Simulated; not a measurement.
How far a parabola holds: energy against volume of cubic perovskite CsSnBr3

System: cubic perovskite CsSnBr3. Method: r²SCAN (plane waves, PAW). Numerical settings: plane-wave cutoff 560 eV, 6×6×6 k mesh, Fermi–Dirac smearing 0.01 eV, scalar-relativistic PAW data made under PBE. The cell has no free parameter but its volume, all volumes share cutoff and mesh, and the runs aren't spin-polarised. Energies are free energies at the run's smearing, counted from the lowest row; static lattice.

```csv
V (Å³/atom),E (meV/atom)
38.027,4.69
38.819,1.13
39.611,0.00
40.403,1.05
41.195,4.05
41.988,?
```

Fit E against V with a parabola, and predict the withheld value at V = 41.988.

With u = V - 39.6, the rows have u = -1.5730, -0.7810, 0.0110, 0.8030, 1.5950. Least squares gives E = 0.000 - 0.2100·u + 1.7423·u². Residuals (row less fit): 0.049, -0.097, 0.002, 0.095, -0.048; standard error 0.107 (degrees of freedom: 2). The fitted curve has its minimum at V = 39.7, where E = -0.01. Its curvature is d²E/dV² = 2 × 1.7423 meV/Å⁶, so B = V0·d²E/dV² × 0.1602 = 22.1 GPa. At the withheld row, u = 2.3880, so E = 0.000 - 0.2100 × 2.3880 + 1.7423 × 2.3880² = 9.434 meV/atom. The calculation gives 8.78 meV/atom, 0.654 meV/atom below the prediction (7.4 % of the range of E in the table). The row lies outside the fitted rows, so this is an extrapolation. From the scatter of the fitted rows alone, a prediction at this place has a standard error of 0.254 meV/atom, so the miss is 2.6 times that.

The residuals are curvature that a parabola lacks, not noise. A solid that stiffens under compression and softens on expansion lies above the parabola at the compressed end and under it at the expanded end, as this row does. A third-order Birch-Murnaghan fit to the whole scan has B0 = 22.0 GPa. Only scans are tabulated whose curvature falls smoothly with volume, and where the parabola meets the shown rows within 5 % of their range and misses the end by 0.1 meV or more.

Note: the relaxation could not lower the start's symmetry, so the cell can be a saddle point above a distorted one.

Spin–orbit coupling is not included.
